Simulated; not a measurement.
in.yaml

```yaml
crystal:
  periodic: [false, false, false]
  atoms:
    - {symbol: Si, position_ang: [0.000000, 0.000000, 0.000000]}
    - {symbol: P, position_ang: [0.000000, 0.000000, 7.515000]}
basis:
  gaussian: {orbitals: 6-31G}
total_charge: 1
magnetization: {spin_polarized: false, initial_magnetization: 2}
correlation: {method: fic_mrcisd_q, electrons: outside_noble_gas, active_space: {window: {electrons: 8, orbitals: 8}, shells: [{species: P, l: s, shell: 3}, {species: P, l: p, shell: 3}, {species: Si, l: s, shell: 3}, {species: Si, l: p, shell: 3}]}}
```

```sh
$ dft run in.yaml --threads 1 --pin off --events-out ev --progress --plain --max-ram 2393MiB
```

Output:

```
461 factors; integrals over basis functions are off by at most 2.9e-8 eV
mean field evaluation 1: about -17107.7424 eV, gradient 1.8e1 eV
mean field evaluation 2: about -17107.7444 eV, gradient 1.8e1 eV
mean field evaluation 4: about -17068.3836 eV, gradient 3.4e1 eV
mean field evaluation 8: about -17119.4597 eV, gradient 7.1e0 eV
mean field evaluation 16: about -17117.0576 eV, gradient 1.2e1 eV
mean field evaluation 32: about -17119.8797 eV, gradient 9.9e-2 eV
mean field evaluation 64: about -17119.8843 eV, gradient 2.5e-5 eV
mean field evaluation 96: about -17119.8446 eV, gradient 4.8e-4 eV
mean field evaluation 128: about -17119.8885 eV, gradient 5.1e-2 eV
mean field evaluation 160: about -17119.8843 eV, gradient 2.0e-3 eV
mean field evaluation 192: about -17119.8839 eV, gradient 3.4e-2 eV
mean field evaluation 224: about -17119.8848 eV, gradient 5.8e-4 eV
mean field evaluation 256: about -17119.8613 eV, gradient 8.8e-1 eV
mean field evaluation 288: about -17119.8843 eV, gradient 2.1e-6 eV
mean field evaluation 320: about -17119.8439 eV, gradient 2.8e-6 eV
mean field evaluation 352: about -17119.8792 eV, gradient 2.5e-2 eV
mean field evaluation 384: about -17119.8448 eV, gradient 2.8e-6 eV
mean field evaluation 416: about -17119.8071 eV, gradient 1.0e-1 eV
mean field evaluation 448: about -17119.8835 eV, gradient 3.3e-2 eV
mean field -17119.88479841 eV, -629.1441620668 hartree, gradient 7.5e-7 eV, S^2 2.000000; 29 other end points of the search recorded, 0 dependent functions left out
reference -17119.88479841 eV, -629.1441620668 hartree; 15, 13 occupied and 11, 13 virtual orbitals, 461 factors
state -17123.12488958 eV, -629.2632332211 hartree
contracted CI cycle   1: correlation 0.00000000 eV, 0.0000000000 hartree, residual 4.36e0 eV
contracted CI cycle   2: correlation -0.51025479 eV, -0.0187515176 hartree, residual 5.71e-1 eV
contracted CI cycle   3: correlation -0.51986981 eV, -0.0191048632 hartree, residual 6.28e-2 eV
contracted CI cycle   4: correlation -0.52000586 eV, -0.0191098629 hartree, residual 8.40e-3 eV
contracted CI cycle   5: correlation -0.52000795 eV, -0.0191099395 hartree, residual 1.31e-3 eV
contracted CI cycle   6: correlation -0.52000800 eV, -0.0191099415 hartree, residual 2.08e-4 eV
state -17123.12488958 eV, -629.2632332211 hartree; corrected -17123.65261125 eV, -629.2826266349 hartree
Total energy: -17123.65261125 eV, -629.2826266349 hartree
Checks for a lower state left out: starts, orbital_swaps
```

Natural occupations: 2.0000 1.9265 1.0002 1.0000 1.0000 0.9999 0.0367 0.0367.

For the same geometry and basis full CI lies 1.7 meV higher.

Ran on 1 thread of Arm Neoverse V2, shared host: 4.2 s wall, 0.18 GiB peak host memory.
